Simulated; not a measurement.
Relaxations of different proposals for one formula. BH3, drawn as B. Multiplicity 1 throughout.

Atoms are numbered as in this geometry, which each start damages in one way:

```xyz
4

B      0.0001    -0.0001     0.0000
H     -1.1262    -0.0774    -0.2836
H      0.4063    -0.5711     0.9295
H      0.7197     0.6486    -0.6459
```
Charge 0, spin multiplicity 1.

Calculation: frozen-core CCSD(T)/def2-TZVP, restricted.

```
                            start  first stationary point  final structure  point group  ΔE (kcal/mol)
-  ------------------------------  ----------------------  ---------------  -----------  -------------
A   bond B1-H2 stretched by 0.9 A                 minimum       same bonds          D3h            0.0
B  all coordinates scaled by 1.25                 minimum       same bonds          D3h            0.0
C  all coordinates scaled by 0.88                 minimum       same bonds          D3h            0.0
D   bond B1-H3 stretched by 0.9 A                 minimum       same bonds          D3h            0.0
```

ΔE is the electronic energy of the final structure above the lowest one found. Bonds are judged by distance (1.2 times the sum of covalent radii, 1.32 for bridging hydrogen, 1.5 where pieces are held stiffly; atoms across a flat four-ring of two O, N, S or halogen bridges, and doubly bridged s-block atoms, are not joined). These are local relaxations, not a global search.
